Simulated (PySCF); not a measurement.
# AlHF (SMILES [F][AlH]) at UCCSD(T)/def2-TZVP

Aim: the vertical doublet–quartet gap of AlHF at UCCSD(T)/def2-TZVP, from 2 runs. Input form: a Python script.

Program for the calculation: PySCF 2.14.0.

### Step 1. The structure to begin with

AlHF has 3 atoms, charge 0, and is taken as a doublet. As SMILES, `[F][AlH]`. Geometry: relaxed at PBE0-D4/def2-TZVP.

Bond lengths: F1–Al2 1.656 Å, Al2–H3 1.607 Å. Angles: F1–Al2–H3 115.5°.

### Step 2. A single-point energy at UCCSD(T)/def2-TZVP

The input, calc.py:

```python
from pyscf import gto, cc

mol = gto.Mole()
mol.atom = '''
F      1.714171     1.687903     1.106624
Al    -0.817307     0.600933    -0.377000
H     -0.917273    -2.411480    -0.754568
'''
mol.spin = 1
mol.max_memory = 1860
mol.unit = 'bohr'
mol.verbose = 4
mol.basis = 'def2-tzvp'
mol.build()

mf = mol.UHF()
mf.conv_tol = 1e-10
mf.kernel()
if not mf.converged:
    mf = mf.newton().run(mf.mo_coeff, mf.mo_occ)

mycc = cc.CCSD(mf, frozen=6)
mycc.kernel()
e_t = mycc.ccsd_t()
energy = mycc.e_tot + e_t
print(f'total energy: {energy:.8f} hartree')
```

Started as:

```
$ OMP_NUM_THREADS=1 python calc.py
```

Output:

```text
PySCF version 2.14.0

[INPUT] num. atoms = 3
[INPUT] num. electrons = 23
[INPUT] charge = 0
[INPUT] spin (= nelec alpha-beta = 2S) = 1
[INPUT] symmetry False subgroup None
[INPUT] Mole.unit = bohr
[INPUT] Symbol           X                Y                Z      unit          X                Y                Z       unit  Magmom
[INPUT]  1 F      0.907100228820   0.893199801844   0.585600201857 AA    1.714171000000   1.687903000000   1.106624000000 Bohr   0.0
[INPUT]  2 Al    -0.432500238725   0.318000048890  -0.199499808517 AA   -0.817307000000   0.600933000000  -0.377000000000 Bohr   0.0
[INPUT]  3 H     -0.485399967792  -1.276100260589  -0.399300189689 AA   -0.917273000000  -2.411480000000  -0.754568000000 Bohr   0.0

nuclear repulsion = 43.3969386997183
number of shells = 28
number of NR pGTOs = 117
number of NR cGTOs = 74
basis = def2-tzvp
ecp = {}

[... 73 lines left out ...]
converged SCF energy = -342.0275122337  <S^2> = 0.75732519  2S+1 = 2.0073118
[... 12 lines left out ...]
Init t2, MP2 energy = -0.308627765189521
[... 15 lines left out ...]
UCCSD converged
[... 2 lines left out ...]
total energy: -342.35458944 hartree
```

Wall time 30 s (1 thread of Arm Neoverse V1, shared host); peak memory 1.1 GiB.

### Step 3. The quartet

The input, run.py:

```python
from pyscf import gto, cc

mol = gto.M(
    atom='F 0.907100 0.893200 0.585600; Al -0.432500 0.318000 -0.199500; H -0.485400 -1.276100 -0.399300',
    verbose=3,
    basis='def2-tzvp',
    charge=0,
    max_memory=1860,
    spin=3,
)

hf = mol.UHF()
hf.conv_tol = 1e-10
hf.kernel()
if not hf.converged:
    hf = hf.newton().run(hf.mo_coeff, hf.mo_occ)

mycc = cc.CCSD(hf, frozen=6)
mycc.kernel()
e_t = mycc.ccsd_t()
e_tot = mycc.e_tot + e_t
print('E = %.10f Eh' % e_tot)
```

Started as:

```
$ OMP_NUM_THREADS=1 python run.py
```

Output:

```text
WARN: HOMO 0.017728859845619 >= LUMO -0.463363186459041

converged SCF energy = -341.840363102713  <S^2> = 3.7508401  2S+1 = 4.00042
E(UCCSD) = -342.1302888978159  E_corr = -0.2899257951027661
UCCSD(T) correction = -0.00859296987459082
E = -342.1388818677 Eh
```

It took 33 s on 1 thread of Arm Neoverse V1, shared host; peak memory 1.1 GiB.

### Step 4. Results

At UCCSD(T)/def2-TZVP, 6 core orbitals frozen:

```
                                                           quantity          value
                                              doublet: total energy  -342.35459 Eh
                      doublet: dipole moment (Hartree–Fock density)         1.73 D
doublet: HOMO energy (Hartree–Fock orbitals) (highest over α and β)       -8.87 eV
 doublet: LUMO energy (Hartree–Fock orbitals) (lowest over α and β)        0.74 eV
               doublet: correlation energy (6 core orbitals frozen)     -327.1 mEh
                                            doublet: (T) correction      -8.63 mEh
                         doublet: ⟨S²⟩ of the reference determinant          0.757
                                             doublet: T1 diagnostic          0.016
                                              quartet: total energy  -342.13888 Eh
                      quartet: dipole moment (Hartree–Fock density)         3.03 D
quartet: HOMO energy (Hartree–Fock orbitals) (highest over α and β)       -6.76 eV
 quartet: LUMO energy (Hartree–Fock orbitals) (lowest over α and β)       -3.04 eV
               quartet: correlation energy (6 core orbitals frozen)     -298.5 mEh
                                            quartet: (T) correction      -8.59 mEh
                         quartet: ⟨S²⟩ of the reference determinant          3.751
                                             quartet: T1 diagnostic          0.020
                   vertical energy of the quartet above the doublet       5.870 eV
```

What this shows: At this shape the quartet lies 5.87 eV (566 kJ/mol) above the doublet. The triples (doublet) make up 2.6 % of the correlation energy. Mulliken charges (quartet) of the mean-field density run from -0.44 on F1 to +0.25 on H3. The triples (quartet) make up 2.9 % of the correlation energy.
